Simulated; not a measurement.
## Structure relaxation of Cs3I

The calculation used DFT PBE, scalar-relativistic, plane waves, PAW. Cutoff 420 eV, Γ-centred k mesh, Gaussian smearing, no spin polarisation in the final step.

Cs3I was placed on the A15 structure type (Pm-3n, No. 223), with I in place of Si, Cs in place of Cr, at a guessed volume.

```
Cs I
1.0
     8.34973    0.00000    0.00000
     0.00000    8.34973    0.00000
     0.00000    0.00000    8.34973
Cs I
6 2
Cartesian
  0.0000 4.1749 2.0874
  0.0000 4.1749 6.2623
  2.0874 0.0000 4.1749
  6.2623 0.0000 4.1749
  4.1749 6.2623 0.0000
  4.1749 2.0874 0.0000
  0.0000 0.0000 0.0000
  4.1749 4.1749 4.1749
```

Cell and atoms relax at zero pressure; the relaxation can't lower the symmetry of the start.

The zero of energy is the elements' standard structures at the same level; no fitted shifts are applied.

Question: What does it relax into?

Answer: It keeps Pm-3n (No. 223). The result has the A15 structure. Conventional cell: a = 8.721 Å. Around Cs lie 2 Cs at 4.36 Å, 4 I at 4.88 Å and 8 Cs at 5.34 Å; I has 12 Cs at 4.88 Å.

```cif
data_structure
_symmetry_space_group_name_H-M 'Pm-3n'
_symmetry_Int_Tables_number 223
_cell_length_a 8.7207
_cell_length_b 8.7207
_cell_length_c 8.7207
_cell_angle_alpha 90.000
_cell_angle_beta 90.000
_cell_angle_gamma 90.000
_cell_volume 663.21
loop_
_atom_site_label
_atom_site_type_symbol
_atom_site_symmetry_multiplicity
_atom_site_Wyckoff_symbol
_atom_site_fract_x
_atom_site_fract_y
_atom_site_fract_z
_atom_site_occupancy
Cs1 Cs 6 c 0.00000 0.50000 0.25000 1
I1 I 2 a 0.00000 0.00000 0.00000 1
```

Question: What are its volume, energy, density and gap?

Answer: The volume per atom is 82.90 Å³. The density is 2.63 g/cm³ and the energy over the elements is -0.50 eV/atom. The gap on the 6×6×6 mesh is 0 eV (a metal).

The final run used a 6×6×6 mesh on its 8-atom cell and 0.10 eV smearing. For metals, differences of a few meV/atom aren't resolved. Spin–orbit coupling is left out. Symmetry constrained the relaxation, so the result can be a saddle point. The steps took of the order of 6 core-minutes in all.